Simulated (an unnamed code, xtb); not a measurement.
Species: triplet methylene, CH2, net charge 0, triplet state. SMILES: [CH2]

Atoms: C1, H2, H3. Bonds: C1-H2, C1-H3.

Optimised bond lengths (Å) and angles (degrees) at several levels: GFN-FF with xtb; GFN1-xTB with xtb; GFN2-xTB with xtb; HF/def2-TZVP with the unnamed code; SVWN5/def2-TZVP with the unnamed code.

```tsv
coordinate	GFN-FF	GFN1-xTB	GFN2-xTB	HF/def2-TZVP	SVWN5/def2-TZVP
C1-H2	1.030	1.070	1.062	1.070	1.090
H2-C1-H3	150.3	130.8	135.0	131.8	137.1
```
